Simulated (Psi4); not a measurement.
**C2H4P+ (SMILES C1=C[PH2+]1) at BHLYP/aug-cc-pVDZ**

What is the vertical electron affinity of C2H4P+ at BHLYP/aug-cc-pVDZ? 

The calculation is run with Psi4 1.11.

### 1 The molecule

C2H4P+: 7 atoms, total charge +1, spin state singlet. As SMILES, `C1=C[PH2+]1`. Geometry: a GFN2-xTB relaxation, a rough one for these elements and not checked as a minimum.

Bond lengths: C1–C2 1.328 Å, C1–P3 1.783 Å, C2–P3 1.782 Å, C1–H4 1.072 Å, C2–H5 1.072 Å, P3–H6 1.380 Å, P3–H7 1.380 Å. Some angles: C1–C2–P3 68.1°, C2–C1–P3 68.1°, C1–P3–C2 43.7°, C1–C2–H5 144.9°, P3–C2–H5 147.0°, C2–C1–H4 144.8°, P3–C1–H4 147.1°, C1–P3–H6 118.5°, C1–P3–H7 118.7°, C2–P3–H6 118.8°.

### 2 Energy and gradient at BHLYP/aug-cc-pVDZ

job.json

```json
{
 "schema_name": "qcschema_input",
 "schema_version": 1,
 "molecule": {
  "schema_name": "qcschema_molecule",
  "schema_version": 2,
  "symbols": ["C", "C", "P", "H", "H", "H", "H"],
  "geometry": [-1.4710951, -1.07068103, -0.44338644, -0.47050401, 0.94890708, -1.54674083, 1.21191916, 0.07832915, 1.23839422, -2.95016484, -2.45167398, -0.54732138, -0.6210207, 2.22898866, -3.11022464, 0.8197254, 1.44815382, 3.42212394, 3.48114008, -1.18204259, 0.98715513],
  "molecular_charge": 1,
  "molecular_multiplicity": 1,
  "fix_symmetry": "c1",
  "fix_com": true,
  "fix_orientation": true
 },
 "driver": "gradient",
 "model": {
  "method": "bhhlyp",
  "basis": "aug-cc-pVDZ"
 },
 "keywords": {
  "puream": true,
  "e_convergence": 1e-09,
  "d_convergence": 1e-08,
  "scf_type": "pk",
  "dft_radial_points": 99,
  "dft_spherical_points": 590,
  "scf_properties": ["MAYER_INDICES", "MULLIKEN_CHARGES", "QUADRUPOLE"]
 }
}
```

The run is started by

```console
$ psi4 --qcschema job.json -n 1 --memory 1600MB
```

stdout (excerpt; [...] marks lines left out):

```text
[...]
  Running in c1 symmetry.
[...]
  Nuclear repulsion =   99.413318325805093
[...]
  Multiplicity = 1
[...]
  Nalpha       = 15
  Nbeta        = 15
[...]
   @RKS iter   1:  -419.42118656022018    1.62596e-01   4.33814e-03 DIIS/ADIIS
[...]
   @RKS iter   9:  -419.55177914145906   -8.26390e-10   2.83618e-08 DIIS
[...]
  @RKS Final Energy:  -419.55177914147168
[...]
    Number of basis functions: 109
[...]
  -Total Gradient:
     Atom            X                  Y                   Z
    ------   -----------------  -----------------  -----------------
       1       -0.020129609830    -0.027623476422     0.007891140414
       2        0.006581123513     0.026605899827    -0.021615290547
       3        0.024769748907     0.001807170312     0.025237520748
       4        0.003792429522     0.005341029901    -0.001387675302
       5       -0.001120998069    -0.005113028402     0.004106592615
       6       -0.003395180843    -0.004227708402    -0.010411772661
       7       -0.010499978406     0.003209927668    -0.003823019822
[...]
```

The result, in JSON:

```text
{
 "driver": "gradient",
 "model": {
  "method": "bhhlyp",
  "basis": "aug-cc-pVDZ"
 },
 "success": true,
 "return_result": [-0.020129609830399763, -0.027623476422467073, 0.007891140413639256, 0.006581123513377869, 0.026605899827495387, -0.021615290546965576, 0.02476974890658747, 0.0018071703117378546, 0.02523752074759166, 0.0037924295217307696, 0.005341029900574848, -0.00138767530189313, -0.0011209980692079395, -0.005113028401993111, 0.00410659261464523, -0.003395180843071926, -0.004227708402194066, -0.010411772661486532, -0.010499978405721783, 0.0032099276678703714, -0.00382301982202898],
 "properties": {
  "calcinfo_nbasis": 109,
  "calcinfo_nmo": 109,
  "calcinfo_nalpha": 15,
  "calcinfo_nbeta": 15,
  "calcinfo_natom": 7,
  "nuclear_repulsion_energy": 99.4133183258051,
  "return_energy": -419.5517791414717,
  "return_gradient": [-0.020129609830399763, -0.027623476422467073, 0.007891140413639256, 0.006581123513377869, 0.026605899827495387, -0.021615290546965576, 0.02476974890658747, 0.0018071703117378546, 0.02523752074759166, 0.0037924295217307696, 0.005341029900574848, -0.00138767530189313, -0.0011209980692079395, -0.005113028401993111, 0.00410659261464523, -0.003395180843071926, -0.004227708402194066, -0.010411772661486532, -0.010499978405721783, 0.0032099276678703714, -0.00382301982202898],
  "scf_one_electron_energy": -765.2616186887219,
  "scf_two_electron_energy": 264.46087481872974,
  "scf_xc_energy": -18.164353597284624,
  "scf_dipole_moment": [0.44917590214438974, 0.02950381124606527, 0.4586613357978164],
  "scf_total_energy": -419.5517791414717,
  "scf_total_gradient": [-0.020129609830399763, -0.027623476422467073, 0.007891140413639256, 0.006581123513377869, 0.026605899827495387, -0.021615290546965576, 0.02476974890658747, 0.0018071703117378546, 0.02523752074759166, 0.0037924295217307696, 0.005341029900574848, -0.00138767530189313, -0.0011209980692079395, -0.005113028401993111, 0.00410659261464523, -0.003395180843071926, -0.004227708402194066, -0.010411772661486532, -0.010499978405721783, 0.0032099276678703714, -0.00382301982202898],
  "scf_iterations": 10
 }
}
```

Wall time 54 s (1 thread of Intel Xeon Platinum 8259CL at 2.50GHz (Skylake/Cascade Lake), shared host); peak memory 0.65 GiB.

### 3 Doublet neutral C2H4P

c2h4p.xyz

```xyz
7
C2H4P
C     -0.778470    -0.566580    -0.234630
C     -0.248980     0.502140    -0.818500
P      0.641320     0.041450     0.655330
H     -1.561160    -1.297370    -0.289630
H     -0.328630     1.179530    -1.645860
H      0.433780     0.766330     1.810910
H      1.842140    -0.625510     0.522380
```

job.py

```python
import psi4

psi4.set_memory('1600 MB')
psi4.set_num_threads(1)
psi4.set_output_file('c2h4p.out', False)

with open('c2h4p.xyz') as f:
    atoms = ''.join(f.readlines()[2:])
m = psi4.geometry('0 2\n' + atoms + 'symmetry c1')

psi4.set_options({
    'reference': 'uks',
    'puream': True,
    'e_convergence': 1e-09,
    'd_convergence': 1e-08,
    'scf_type': 'pk',
    'dft_radial_points': 99,
    'dft_spherical_points': 590,
    'maxiter': 200,
})

energy_value, wavefunction = psi4.gradient('bhhlyp/aug-cc-pVDZ', return_wfn=True)
psi4.oeprop(wavefunction, 'QUADRUPOLE', 'DIPOLE', 'MAYER_INDICES')
print('gradient / Eh bohr^-1')
print(energy_value.np.round(6))
print(f'energy = {wavefunction.energy():.10f} Eh')
```

The run is started by

```console
$ python job.py
```

c2h4p.out (excerpt; [...] marks lines left out):

```text
[...]
  Running in c1 symmetry.
[...]
  Nuclear repulsion =   99.413318340834124
[...]
  Multiplicity = 2
[...]
  Nalpha       = 16
  Nbeta        = 15
[...]
   @UKS iter   2:  -418.68264630487784    6.66655e-01   1.10439e-02 ADIIS/DIIS
[...]
   @UKS iter  14:  -419.71491983587356   -4.38467e-09   9.19436e-08 DIIS
[...]
   @S^2 Observed:                7.588754258E-01
[...]
```

The script printed:

```text
gradient / Eh bohr^-1
[[ 0.019294  0.055006 -0.03812 ]
 [-0.03539  -0.055967  0.022079]
 [ 0.04462   0.0029    0.045572]
 [-0.002882  0.002979 -0.006594]
 [-0.006172 -0.003619 -0.00293 ]
 [-0.007858 -0.002648 -0.01177 ]
 [-0.011615  0.001349 -0.00824 ]]
energy = -419.7149198423 Eh
```

Run time: 89 s. Hardware: 1 thread of Intel Xeon Platinum 8259CL at 2.50GHz (Skylake/Cascade Lake), shared host; peak memory 0.65 GiB.

### 4 What came out

Level: BHLYP/aug-cc-pVDZ.

```
                                                 quantity          value
                             singlet C2H4P+: total energy  -419.55178 Eh
                              singlet C2H4P+: HOMO energy      -16.02 eV
                              singlet C2H4P+: LUMO energy       -5.52 eV
                            singlet C2H4P+: HOMO–LUMO gap       10.50 eV
                 singlet C2H4P+: largest force on an atom     1.821 eV/Å
                      doublet neutral C2H4P: total energy  -419.71492 Eh
                     doublet neutral C2H4P: dipole moment         2.58 D
doublet neutral C2H4P: HOMO energy (highest over α and β)       -3.39 eV
 doublet neutral C2H4P: LUMO energy (lowest over α and β)       -0.06 eV
                              doublet neutral C2H4P: ⟨S²⟩          0.759
          doublet neutral C2H4P: largest force on an atom     3.589 eV/Å
      vertical electron affinity (to the doublet neutral)       4.439 eV
```

At fixed nuclei the extra electron is bound by 4.44 eV (102 kcal/mol). The largest force (singlet C2H4P+) is 1.82 eV/Å: the shape isn't a stationary point for this species at this level.
